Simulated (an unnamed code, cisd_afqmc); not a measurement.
System: Cl₂, charge 0, singlet. Cl2 (SMILES ClCl).
B3LYP-D3(BJ)/def2-TZVP minimum from the unnamed code:
```
Cl
Cl 1 2.0135
```
Charge 0, spin multiplicity 1.

Atomisation energy term by term, kcal/mol (programs: unnamed code, cisd_afqmc). UHF or UKS for unpaired electrons; spin-orbit terms are left out. Cores are frozen in correlated methods. Rows without X2C or -DK are non-relativistic. AFQMC is phaseless with a CISD trial state; ± is one standard error, without the phaseless bias. Outlying blocks are dropped, and bars are widened where a walk drifts. Over all cases where full CI ran beside it in this data, AFQMC minus full CI had a median of +0.1 mEh and passed +0.4 mEh in a tenth of the cases. CBS(X,Y): correlation extrapolated as X^-3, Hartree-Fock from the larger set (Q,5: extrapolated as (X+1)exp(-9√X)). A bracket is a step between two methods taken in the basis named. '+ core + X2C': CCSD(T) terms for core correlation (cc-pwCVTZ, 1s frozen past Ne) and scalar relativity (cc-pVTZ-DK).

```tsv
term	basis	kcal/mol
Hartree-Fock	CBS(cc-pV(Q+d)Z,cc-pV(5+d)Z)	18.99
CCSD correlation	CBS(cc-pV(Q+d)Z,cc-pV(5+d)Z)	35.62
(T)	CBS(cc-pV(Q+d)Z,cc-pV(5+d)Z)	4.91
CCSDT(Q) - CCSD(T)	cc-pV(Q+d)Z	0.14
CCSDTQ - CCSDT(Q)	cc-pV(D+d)Z	-0.02
core correlation	cc-pwCVTZ	0.30
scalar relativity	X2C, cc-pVTZ-DK	-0.16
minus zero-point energy	B3LYP-D3(BJ)/def2-TZVP, harmonic	-0.77
sum: D0		59.0
```

The step beyond CCSD(T) by other levels: CCSDTQ in cc-pV(D+d)Z 0.28; AFQMC/CISD in cc-pV(D+d)Z 0.43 ± 0.32; CCSDT(Q) in cc-pV(D+d)Z 0.31; CCSDT(Q) in cc-pV(T+d)Z 0.16 kcal/mol.
